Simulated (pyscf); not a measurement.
# Concerted two-bond exchange: silane (SiH₄) + HN=SiH₂ -> silylamine (H₂N–SiH₃) + silylene (SiH₂) [singlet]

Gas phase, singlet surface, charge 0. Bonds broken: Si1–H8, N2–Si3. Bonds formed: Si1–N2, N2–H8. PySCF, gas phase, ωB97X-D3(BJ)/def2-SVP geometries. Correlated levels are frozen-core, on RHF or UHF. ΔMP2 is the change of the MP2 total energy from the triple- to the quadruple-zeta basis.

Transition state (Å):

```xyz
10

Si     1.1215    -0.2345    -0.5294
N     -0.6377     0.2500    -0.7212
Si    -1.3187     1.5287     0.2017
H      1.4419    -1.5900    -1.0625
H      1.1603    -0.3937     0.9774
H      2.1280     0.8405    -0.7824
H     -1.2272    -0.3995    -1.2355
H      0.3960     0.2494    -2.0735
H     -0.1978     2.3338     0.7640
H     -2.2734     2.3925    -0.5578
```

One imaginary mode, 881i cm⁻¹; descent along it reached the two sides named, in the forms told below.

```json
[
 {"bond": "Si1–H8", "change": "breaks", "reactant side (Å)": "1.487", "saddle": "1.773", "product side": "2.402"},
 {"bond": "N2–Si3", "change": "breaks", "reactant side (Å)": "1.599", "saddle": "1.718", "product side": "2.060"},
 {"bond": "Si1–N2", "change": "forms", "reactant side (Å)": "2.9", "saddle": "1.835", "product side": "1.809"},
 {"bond": "N2–H8", "change": "forms", "reactant side (Å)": "2.9", "saddle": "1.702", "product side": "1.022"}
]
```

Electronic energies relative to the separated reactants (eV):

| level | barrier | reaction energy | reverse barrier |
|---|---|---|---|
| ωB97X-D3(BJ)/def2-TZVP | 1.68 | +0.20 | 1.48 |
| PBE/def2-TZVP | 1.06 | +0.35 | 0.71 |
| r²SCAN/def2-TZVP | 1.15 | +0.40 | 0.75 |
| B3LYP-D3(BJ)/def2-TZVP | 1.35 | +0.24 | 1.11 |
| PBE0-D3(BJ)/def2-TZVP | 1.23 | +0.20 | 1.03 |
| M06-2X/def2-TZVP | 1.49 | +0.07 | 1.42 |
| ωB97M-D3(BJ)/def2-TZVP | 1.68 | +0.11 | 1.57 |
| HF/def2-TZVP | 2.70 | -0.11 | 2.81 |
| MP2/def2-QZVPP | 1.47 | +0.37 | 1.10 |
| CCSD/def2-TZVPP | 1.67 | +0.08 | 1.59 |
| CCSD(T)/def2-TZVPP | 1.39 | +0.18 | 1.20 |
| CCSD(T)/def2-TZVPP + ΔMP2(QZVPP) | 1.37 | +0.20 | 1.17 |

With CCSD(T)/def2-TZVPP + ΔMP2(QZVPP) energies and thermal terms (ideal gas, 1 atm, RRHO with modes under 100 cm⁻¹ raised to 100, one conformer, R ln 2 for chiral ones without a mode under 150 cm⁻¹), in eV:

```json
[
 {"T (K)": "298", "ΔH‡": "1.35", "ΔG‡": "1.78", "ΔH": "+0.25", "ΔG": "+0.19"},
 {"T (K)": "600", "ΔH‡": "1.37", "ΔG‡": "2.21", "ΔH": "+0.26", "ΔG": "+0.11"},
 {"T (K)": "900", "ΔH‡": "1.40", "ΔG‡": "2.63", "ΔH": "+0.26", "ΔG": "+0.04"},
 {"T (K)": "1200", "ΔH‡": "1.43", "ΔG‡": "3.03", "ΔH": "+0.26", "ΔG": "-0.03"}
]
```

On the product side the descent ends in an adduct with a N–Si contact (not fully relaxed), 1.37 eV under the separated species and 2.85 eV under the saddle at ωB97X-D3(BJ)/def2-TZVP. What is counted as broken (N–Si) persists as a longer contact in the product adduct; parting that adduct is a step of its own. The same reactants have a lower exit, to H₂N–SiH₂–SiH₃ (barrier +1.44 eV at ωB97M-D3(BJ)/def2-TZVP, against +1.68 eV here). HN=SiH₂ lies 0.79 eV over its isomer H₂N–SiH: [singlet] (electronic energy, ωB97M-D3(BJ)/def2-TZVP). One saddle was located; it need not be the lowest between these sides. A restricted solution here is unstable towards spin polarisation, so biradical character is likely and single-reference numbers are less safe. The CCSD(T) − MP2 part came from the unnamed code, without density fitting, on the same reference.
